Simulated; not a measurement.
Diatomic Ag2, closed-shell singlet (the spin of the measured ground state). No spin–orbit coupling.

The constants come from a fifth-degree fit in 1/R (seven points, main isotopes). In def2 and cc sets the state is the lowest found near the PBE0 minimum, followed along R. The singlet is held restricted.

Correlated levels freeze the inner cores; with def2 sets outer-core shells near the valence are correlated too. CBS: X⁻³ extrapolation of the correlation energy, Hartree–Fock from the larger set.

Codes used: unnamed code (Gaussian basis) for Hartree–Fock, density functionals and correlated methods. Values without a source in brackets are computed. In def2 rows elements past Kr take small-core potentials, without spin–orbit coupling.

What bond length and harmonic frequency does PBE0/def2-TZVPP give, and what D_e (from each atom's lowest state at the same level)?

r_e = 2.570 Å, ω_e = 181 cm⁻¹, D_e = 1.55 eV.

What bond length and harmonic frequency does wB97M-V/def2-TZVPP give, and what D_e (from each atom's lowest state at the same level)?

r_e = 2.572 Å, ω_e = 188 cm⁻¹, D_e = 1.69 eV.

What bond length and harmonic frequency does CCSD(T)/CBS(def2-TZVPP, def2-QZVPP) give, and what D_e (from each atom's lowest state at the same level)?

r_e = 2.527 Å, ω_e = 200 cm⁻¹, D_e = 1.71 eV.

Measured for the ground state: r_e 2.53 Å, D_0 1.648 ± 0.03 eV [compilation of Schultz, Zhao and Truhlar]. ω_e 192.4 cm-1, ω_e x_e 0.643 cm-1 [Huber and Herzberg (1979), NIST Chemistry WebBook].

The program is an electronic-structure code.
